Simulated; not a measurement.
A made-up structure of C₂H₃NS, closed shell:

N1  (-0.007, 0.989, 1.362)
C2  (-0.105, 0.280, 0.243)
C3  (-0.210, -0.356, -0.783)
S4  (-0.548, -1.077, -2.248)
H5  (0.761, 1.633, 1.451)
H6  (0.204, -0.728, 0.119)
H7  (0.410, -2.028, -2.248)
(Å)

It is relaxed with PBE-D4/def2-SVP and then PBE0-D4/def2-TZVP. Atoms count as bonded within 1.22 times the sum of their covalent radii (H–H: 0.88 Å). The end point is not checked to be a true minimum.

(1) Does its bonding change? (Judge from chemistry; the calculation decides.)

Results:

(1) The calculation gives: Yes. Formed: none; broken: C2–H6.

Where it ends: The first stage lowers the energy by 3.82 eV in 16 steps. It ends as C₂H₃NS (N=C=CS):
N1  (0.031, 1.388, 0.884)
C2  (-0.044, 0.314, 0.323)
C3  (-0.267, -0.826, -0.284)
S4  (-0.502, -0.849, -2.027)
H5  (0.961, 1.749, 1.080)
H6  (-0.378, -1.731, 0.301)
H7  (0.704, -1.332, -2.382)
(Å)

For scale, one of the runs: PBE0-D4/def2-TZVP relaxation, 148 basis functions, launched by `dft run in.yaml --threads 2 --pin off --events-out ev --progress --plain --max-ram 4352MiB`. The run took about 30 s on 2 CPU threads of an Arm Neoverse V2 (shared host).
